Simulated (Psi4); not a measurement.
**SiO2 (silicon dioxide molecule) at SCAN/6-31G(d) (spherical functions, sweep point 3)**

Aim: the vertical singlet–triplet gap of SiO2 (silicon dioxide molecule) at SCAN/6-31G* (spherical functions, sweep point 3), from 2 runs. 

The results are computed with Psi4 1.11.

### 1 The system as given

The species is SiO2 (3 atoms), meant as a singlet with charge 0. As SMILES, `O=[Si]=O`. The shape is that of a PBE0-D4/def2-TZVP optimisation.

Bond lengths: O1–Si2 1.506 Å, Si2–O3 1.506 Å. Angles: O1–Si2–O3 180.0°.

### 2 The energy at SCAN/6-31G(d) (spherical functions, sweep point 3)

The input, o2si.dat:

```
memory 1600 mb

molecule system {
  O      0.697730     1.229600     0.518760
  Si    -0.000010     0.000000     0.000000
  O     -0.697730    -1.229610    -0.518760
  units angstrom
  symmetry c1
}

set basis 6-31G*
set puream true
set scf_type pk
set dft_radial_points 99
set dft_spherical_points 590

result, w = energy('scan', return_wfn=True)
```

Run with:

```sh
$ psi4 -i o2si.dat -o o2si.out -n 1
```

o2si.out, cut to the lines that bear on the results:

```text
[...]
  Running in c1 symmetry.
[...]
  Nuclear repulsion =   89.956438948079580
[...]
  Multiplicity = 1
[...]
  Nalpha       = 15
  Nbeta        = 15
[...]
    Number of basis functions: 46
[...]
   @RKS iter   1:  -439.40985171874229   -7.99730e-02   2.30331e-02 ADIIS/DIIS
[...]
   @RKS iter   9:  -439.87390370309492   -8.85540e-08   2.74979e-07 DIIS
[...]
    Orbital Energies [Eh]
    ---------------------
    Doubly Occupied:
       1A    -65.916667     2A    -18.990268     3A    -18.990204
       4A     -5.287549     5A     -3.632592     6A     -3.632592
       7A     -3.625870     8A     -0.960634     9A     -0.935114
      10A     -0.429704    11A     -0.360194    12A     -0.350503
      13A     -0.350503    14A     -0.308659    15A     -0.308659
[...]
  @RKS Final Energy:  -439.87390370309492
   => Energetics <=
    Nuclear Repulsion Energy =             89.9564389480795796
    One-Electron Energy =                -787.1110182480000503
    Two-Electron Energy =                 295.3799442437090192
    DFT Exchange-Correlation Energy =     -38.0992686468835231
    Empirical Dispersion Energy =           0.0000000000000000
    VV10 Nonlocal Energy =                  0.0000000000000000
    Total Energy =                       -439.8739037030949248
[...]
 Multipole Moments:
 ------------------------------------------------------------------------------------
     Multipole            Electronic (a.u.)      Nuclear  (a.u.)        Total (a.u.)
 ------------------------------------------------------------------------------------
 L = 1.  Multiply by 2.5417464519 to convert [e a0] to [Debye]
 Dipole X            :         -0.0000218           -0.0000001           -0.0000218
 Dipole Y            :         -0.0000004           -0.0000000           -0.0000004
 Dipole Z            :         -0.0000011           -0.0000000           -0.0000011
 Magnitude           :                                                    0.0000219
[...]
```

Wall time 5.7 s (1 thread of Intel Xeon 6975P-C (Granite Rapids), shared host); peak memory 0.71 GiB.

### 3 The triplet

The input, o2si.dat:

```
memory 1600 mb

molecule mol {
  0 3
  O      0.697730     1.229600     0.518760
  Si    -0.000010     0.000000     0.000000
  O     -0.697730    -1.229610    -0.518760
  units angstrom
  symmetry c1
}

set {
  basis                6-31G*
  reference            uks
  puream               true
  scf_type             pk
  dft_radial_points    99
  dft_spherical_points 590
  maxiter              100
}

e, wfn = energy('scan', return_wfn=True)
print_variables()
```

Run with:

```sh
$ psi4 o2si.dat o2si.out -n 1
```

o2si.out, cut to the lines that bear on the results:

```text
[...]
  Running in c1 symmetry.
[...]
  Nuclear repulsion =   89.956438948079580
[...]
  Multiplicity = 3
[...]
  Nalpha       = 16
  Nbeta        = 14
[...]
    Number of basis functions: 46
[...]
   @UKS iter   1:  -439.50395305136573   -1.74074e-01   1.62719e-02 ADIIS/DIIS
[...]
   @UKS iter  13:  -439.74107916019744   -2.52923e-07   9.92043e-07 DIIS
[...]
   @S^2 Observed:                2.014508696E+00
[...]
    Orbital Energies [Eh]
    ---------------------
    Alpha Occupied:
       1A    -65.909623     2A    -19.039883     3A    -19.039805
       4A     -5.278162     5A     -3.622193     6A     -3.621677
       7A     -3.619615     8A     -1.014414     9A     -0.992203
      10A     -0.470911    11A     -0.419707    12A     -0.406254
      13A     -0.390572    14A     -0.384380    15A     -0.347393
      16A     -0.190526
    Alpha Virtual:
      17A     -0.089209    18A     -0.076147    19A      0.137230
      20A      0.218561    21A      0.227443    22A      0.231637
      23A      0.503104    24A      0.503180    25A      0.604587
[...]
  @UKS Final Energy:  -439.74107916019744
   => Energetics <=
    Nuclear Repulsion Energy =             89.9564389480795796
    One-Electron Energy =                -786.4447422702583026
    Two-Electron Energy =                 294.8092838443482151
    DFT Exchange-Correlation Energy =     -38.0620596823669430
    Empirical Dispersion Energy =           0.0000000000000000
    VV10 Nonlocal Energy =                  0.0000000000000000
    Total Energy =                       -439.7410791601974438
[...]
 Multipole Moments:
 ------------------------------------------------------------------------------------
     Multipole            Electronic (a.u.)      Nuclear  (a.u.)        Total (a.u.)
 ------------------------------------------------------------------------------------
 L = 1.  Multiply by 2.5417464519 to convert [e a0] to [Debye]
 Dipole X            :          0.0000394           -0.0000001            0.0000393
 Dipole Y            :         -0.0000034           -0.0000000           -0.0000034
 Dipole Z            :          0.0004452           -0.0000000            0.0004452
 Magnitude           :                                                    0.0004469
[...]
```

It took 9.6 s on 1 thread of Intel Xeon 6975P-C (Granite Rapids), shared host; peak memory 0.7 GiB.

### 4 Summary of results

At SCAN/6-31G* (spherical functions, sweep point 3):

| quantity | value |
| --- | --- |
| singlet: total energy | -439.87390 Eh |
| singlet: dipole moment | 0.00 D |
| singlet: HOMO energy | -8.40 eV |
| singlet: LUMO energy | -3.98 eV |
| singlet: HOMO–LUMO gap | 4.42 eV |
| triplet: total energy | -439.74108 Eh |
| triplet: dipole moment | 0.00 D |
| triplet: HOMO energy (highest over α and β) | -5.18 eV |
| triplet: ⟨S²⟩ | 2.015 |
| vertical energy of the triplet above the singlet | 3.614 eV |

**Reading.** At this shape the triplet lies 3.61 eV (83 kcal/mol) above the singlet.
